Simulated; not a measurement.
## C₂H₅FO₂, SMILES OC(O)CF: vertical energies of changing the electron count, step by step

Program: an electronic-structure code through its Python package.

Notebook, run cell by cell (the value of a cell's last expression is shown):

**Cell 1**
```python
import dft
```

**Cell 2**
```python
BASIS = "def2-SVPD"
FUNCTIONAL = "pbe0"
VDW = "d3bj"


def single_point(molecule, charge=0, unpaired=0):
    calc = molecule.calculation().basis(gaussian=BASIS).functional(FUNCTIONAL, dispersion=VDW)
    if charge:
        calc = calc.charge(charge)
    if unpaired:
        calc = calc.spin("collinear", total=unpaired)
    report = calc.run(threads=1).report
    if report["published_state_doubts"]:
        print("  doubts:", report["published_state_doubts"])
    return report["free_energy_ev"]
```

**Cell 3**
```python
system = (
    dft.Crystal.molecule()
    .atom("O", (-0.5335, -0.7747, 1.2211))
    .atom("C", (0.2153, -0.4794, 0.0717))
    .atom("O", (-0.4174, -1.1331, -1.0356))
    .atom("C", (0.4179, 1.0362, -0.1874))
    .atom("F", (-0.8996, 1.5796, -0.1488))
    .atom("H", (-1.3175, -0.0748, 1.138))
    .atom("H", (1.2384, -0.9084, 0.2328))
    .atom("H", (-0.3357, -2.059, -0.7856))
    .atom("H", (0.7746, 1.2557, -1.1251))
    .atom("H", (0.9406, 1.5067, 0.6218))
)

# delta-SCF style differences, no relaxation
parent = single_point(system, 0, 0)
cation = single_point(system, 1, 1)
print(f"E(N)   = {parent:.5f} eV")
print(f"E(N-1) = {cation:.5f} eV  (1 unpaired)")
print(f"vertical ionisation energy {cation - parent:.3f} eV")
anion = single_point(system, -1, 1)
print(f"E(N+1) = {anion:.5f} eV  (1 unpaired)")
print(f"vertical electron affinity {parent - anion:.3f} eV" + ("" if anion < parent else " (unbound in this basis)"))
print(f"fundamental gap IP - EA = {cation + anion - 2 * parent:.3f} eV")
```
Output:
```text
E(N)   = -8950.50359 eV
E(N-1) = -8939.60745 eV  (1 unpaired)
vertical ionisation energy 10.896 eV
E(N+1) = -8948.96332 eV  (1 unpaired)
vertical electron affinity -1.540 eV (unbound in this basis)
fundamental gap IP - EA = 12.436 eV
```

At this unrelaxed geometry removing an electron costs 10.90 eV and an added one is unbound in this basis (by 1.54 eV).

Total energies depend on the basis set; only differences at equal settings carry meaning. The geometry is a force-field or estimated start, not a minimum of this method, and the basis set is short of its limit. All parts are taken at fixed geometry, without zero-point energy. At an unrelaxed start these energies can be a whole eV from those at the minimum, and a small affinity can change sign. A negative electron affinity means that the anion is unbound here; its size hangs on the basis and tends to about zero as the basis grows, and so does its part in any gap built on it. Wall time of the script: 54 s on 1 thread of Intel(R) Xeon(R) Platinum 8488C (Sapphire Rapids), with other jobs on the host, peak memory 0.49 GiB.
